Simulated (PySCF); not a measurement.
# C4H6 (2-butyne): CASSCF(6,6)/def2-SVP

Aim: the vertical ionisation energy of C4H6 (2-butyne) at CASSCF(6,6)/def2-SVP, from 2 runs. 

The results are computed with PySCF 2.14.0.

1 further run of the same task is left out (set aside as unsound or not needed).

## 1. The structure to begin with

The species is C4H6 (10 atoms), meant as a singlet with charge 0. SMILES: `CC#CC`. The coordinates come from a PBE0-D4/def2-TZVP relaxation.

Bond lengths: C1–C2 1.451 Å, C2–C3 1.202 Å, C3–C4 1.451 Å, C1–H5 1.093 Å, C1–H6 1.093 Å, C1–H7 1.093 Å, C4–H8 1.093 Å, C4–H9 1.093 Å, C4–H10 1.093 Å. Some angles: C1–C2–C3 180.0°, C2–C3–C4 180.0°, C2–C1–H5 111.1°, C2–C1–H6 111.1°, C2–C1–H7 111.1°, C3–C4–H8 111.1°, C3–C4–H9 111.1°, C3–C4–H10 111.1°, H5–C1–H6 107.8°, H5–C1–H7 107.8°.

## 2. A single-point energy at CASSCF(6,6)/def2-SVP

calc.py

```python
import numpy
from pyscf import gto, scf, mp, mcscf

mol = gto.M(
    atom='''
C     -0.988400     1.211300    -1.318100
C     -0.283900     0.351000    -0.385600
C      0.299800    -0.361500     0.386500
C      1.005100    -1.221500     1.318700
H     -1.555600     0.623200    -2.044200
H     -1.691300     1.865400    -0.795800
H     -0.291300     1.844700    -1.872600
H      2.083000    -1.195200     1.139600
H      0.830200    -0.909200     2.351500
H      0.675500    -2.259300     1.223000
''',
    basis='def2-svp',
    max_memory=1860,
    verbose=3,
)

calc0 = mol.RHF()
calc0.conv_tol = 1e-10
calc0.kernel()
if not calc0.converged:
    calc0 = calc0.newton().run(calc0.mo_coeff, calc0.mo_occ)

pt = mp.MP2(scf.addons.convert_to_uhf(calc0)).run()
noons, natorbs = mcscf.addons.make_natural_orbitals(pt)
print('natural occupations', numpy.round(noons[:40], 4))
cas = mcscf.CASSCF(calc0, 6, 6)
cas.fix_spin_(ss=0.0)
cas.natorb = True
cas.kernel(natorbs)
e_tot = cas.e_tot
print('E = %.10f Eh' % e_tot)
```

Run with:

```console
OMP_NUM_THREADS=1 python calc.py
```

What it wrote:

```text
converged SCF energy = -154.79845365775
E(UMP2) = -155.347634292316  E_corr = -0.549180634565782
E(SCS-UMP2) = -155.345143947812  E_corr = -0.546690290061744
natural occupations [1.9998 1.9998 1.9998 1.9998 1.9836 1.9822 1.9771 1.9694 1.9694 1.9685
 1.9685 1.9646 1.9598 1.9349 1.9349 0.0524 0.0524 0.0241 0.0201 0.0172
 0.0172 0.0158 0.0158 0.0137 0.0128 0.0126 0.0105 0.01   0.01   0.0071
 0.0071 0.0066 0.0066 0.0058 0.0051 0.0051 0.005  0.005  0.0045 0.0039]
CASSCF energy = -154.896546446729
CASCI E = -154.896546446729  E(CI) = -10.9972208176312  S^2 = 0.0000000
E = -154.8965464467 Eh
```

Run time: 12 s. Hardware: 1 thread of Arm Neoverse V2, shared host; peak memory 0.26 GiB.

## 3. The doublet cation, same level

mol.xyz

```xyz
10

C     -0.988400     1.211300    -1.318100
C     -0.283900     0.351000    -0.385600
C      0.299800    -0.361500     0.386500
C      1.005100    -1.221500     1.318700
H     -1.555600     0.623200    -2.044200
H     -1.691300     1.865400    -0.795800
H     -0.291300     1.844700    -1.872600
H      2.083000    -1.195200     1.139600
H      0.830200    -0.909200     2.351500
H      0.675500    -2.259300     1.223000
```

job.py

```python
import numpy
from pyscf import gto, scf, mp, mcscf

mol = gto.M(
    atom='mol.xyz',
    max_memory=1860,
    spin=1,
    charge=1,
    basis='def2-svp',
    verbose=4,
)

mf = scf.ROHF(mol)
mf.conv_tol = 1e-10
mf.kernel()
if not mf.converged:
    mf = mf.newton().run(mf.mo_coeff, mf.mo_occ)

pt = mp.MP2(scf.addons.convert_to_uhf(mf)).run()
noons, natorbs = mcscf.addons.make_natural_orbitals(pt)
print('natural occupations', numpy.round(noons[:40], 4))
cas = mcscf.CASSCF(mf, 6, 5)
cas.fix_spin_(ss=0.75)
cas.natorb = True
cas.kernel(natorbs)
e_tot = cas.e_tot
print('E = %.10f Eh' % e_tot)
```

Run with:

```console
OMP_NUM_THREADS=1 python job.py
```

What it wrote:

```text
PySCF version 2.14.0

[INPUT] num. atoms = 10
[INPUT] num. electrons = 29
[INPUT] charge = 1
[INPUT] spin (= nelec alpha-beta = 2S) = 1
[INPUT] symmetry False subgroup None
[INPUT] Mole.unit = angstrom
[INPUT] Symbol           X                Y                Z      unit          X                Y                Z       unit  Magmom
[INPUT]  1 C     -0.988400000000   1.211300000000  -1.318100000000 AA   -1.867805301520   2.289025254686  -2.490848004789 Bohr   0.0
[INPUT]  2 C     -0.283900000000   0.351000000000  -0.385600000000 AA   -0.536493246764   0.663293869722  -0.728678393632 Bohr   0.0
[INPUT]  3 C      0.299800000000  -0.361500000000   0.386500000000 AA    0.566539892145  -0.683135994030   0.730379147144 Bohr   0.0
[INPUT]  4 C      1.005100000000  -1.221500000000   1.318700000000 AA    1.899363727800  -2.308300461156   2.491981840464 Bohr   0.0
[INPUT]  5 H     -1.555600000000   0.623200000000  -2.044200000000 AA   -2.939657959373   1.177677320829  -3.862978143836 Bohr   0.0
[INPUT]  6 H     -1.691300000000   1.865400000000  -0.795800000000 AA   -3.196093794477   3.525095112764  -1.503844049929 Bohr   0.0
[INPUT]  7 H     -0.291300000000   1.844700000000  -1.872600000000 AA   -0.550477220086   3.485977781985  -3.538701140861 Bohr   0.0
[INPUT]  8 H      2.083000000000  -1.195200000000   1.139600000000 AA    3.936299517469  -2.258600664080   2.153531891554 Bohr   0.0
[INPUT]  9 H      0.830200000000  -0.909200000000   2.351500000000 AA    1.568850628614  -1.718138992455   4.443690981915 Bohr   0.0
[INPUT] 10 H      0.675500000000  -2.259300000000   1.223000000000 AA    1.276509997144  -4.269458233230   2.311135050343 Bohr   0.0

nuclear repulsion = 100.36821578564
number of shells = 42
number of NR pGTOs = 138
number of NR cGTOs = 86
basis = def2-svp
ecp = {}

[... 37 lines left out ...]
converged SCF energy = -154.484953804634
[... 34 lines left out ...]
sorting_mo_energy = False
[... 28 lines left out ...]
1-step CASSCF converged in   7 macro ( 89 JK  21 micro) steps
[... 2 lines left out ...]
Natural orbital (expansion on meta-Lowdin AOs) in CAS space
[... 25 lines left out ...]
1 C 2py         -0.21778
1 C 2pz          0.23678
1 C 3px          0.00334
1 C 3py         -0.00442
1 C 3pz          0.00463
1 C 3dxy         0.00626
1 C 3dyz        -0.02903
1 C 3dz^2       -0.00954
1 C 3dxz        -0.01013
1 C 3dx2-y2      0.02364
2 C 1s           0.00177
2 C 2s          -0.58868
2 C 3s           0.00224
2 C 2px          0.17836
2 C 2py         -0.21902
2 C 2pz          0.23643
2 C 3px          0.00366
2 C 3py         -0.00418
2 C 3pz          0.00461
2 C 3dxy        -0.00622
2 C 3dyz         0.02902
2 C 3dz^2        0.00960
2 C 3dxz         0.01013
2 C 3dx2-y2     -0.02364
3 C 1s           0.00001
3 C 2s           0.03980
3 C 3s          -0.02923
3 C 2px         -0.04953
3 C 2py          0.06082
3 C 2pz         -0.06588
3 C 3px          0.01656
3 C 3py         -0.01926
3 C 3pz          0.02072
3 C 3dxy        -0.00813
3 C 3dyz        -0.00996
3 C 3dz^2        0.00192
3 C 3dxz         0.00881
3 C 3dx2-y2     -0.00185
4 H 1s           0.02322
4 H 2s          -0.00183
4 H 2px          0.00356
4 H 2py         -0.00477
4 H 2pz          0.00464
5 H 1s           0.02325
5 H 2s          -0.00150
5 H 2px          0.00363
5 H 2py         -0.00438
5 H 2pz          0.00516
6 H 1s           0.02355
6 H 2s          -0.00049
6 H 2px          0.00396
6 H 2py         -0.00480
6 H 2pz          0.00523
7 H 1s          -0.02356
7 H 2s           0.00047
7 H 2px          0.00394
7 H 2py         -0.00482
7 H 2pz          0.00524
8 H 1s          -0.02311
8 H 2s           0.00177
8 H 2px          0.00376
8 H 2py         -0.00470
8 H 2pz          0.00458
9 H 1s          -0.02335
9 H 2s           0.00157
9 H 2px          0.00384
9 H 2py         -0.00428
9 H 2pz          0.00507
<CAS-nat-orb|mo-hf>  13     5       -0.74058132
<CAS-nat-orb|mo-hf>  13     7        0.57673548
<CAS-nat-orb|mo-hf>  14     10      -0.51103834
<CAS-nat-orb|mo-hf>  14     14      -0.85923416
<CAS-nat-orb|mo-hf>  15     15      -0.99972570
<CAS-nat-orb|mo-hf>  16     16       0.85984712
<CAS-nat-orb|mo-hf>  17     17       0.81777096
<CAS-nat-orb|mo-hf>  18     26       0.52483198
<CAS-nat-orb|mo-hf>  18     50      -0.47445905
CASSCF energy = -154.554053994035
CASCI E = -154.554053994035  E(CI) = -9.99713622582021  S^2 = 0.7500000
E = -154.5540539940 Eh
```

It took 11 s on 1 thread of Arm Neoverse V2, shared host; peak memory 0.25 GiB.

## 4. What came out

At CASSCF(6,6)/def2-SVP:

| quantity | value |
| --- | --- |
| singlet C4H6: total energy | -154.89655 Eh |
| singlet C4H6: dipole moment (Hartree–Fock density) | 0.00 D |
| singlet C4H6: HOMO energy (Hartree–Fock orbitals) | -9.88 eV |
| singlet C4H6: LUMO energy (Hartree–Fock orbitals) | 5.05 eV |
| singlet C4H6: HOMO–LUMO gap (Hartree–Fock orbitals) | 14.92 eV |
| doublet cation: total energy | -154.55405 Eh |
| vertical ionisation energy (to the doublet cation) | 9.320 eV |

In words: Removing an electron at fixed nuclei costs 9.32 eV (899 kJ/mol). Mulliken charges (singlet C4H6) of the mean-field density run from -0.25 on C2 to +0.07 on C1. Mulliken charges (doublet cation) of the mean-field density run from +0.03 on C4 to +0.15 on H5; they depend strongly on the basis.
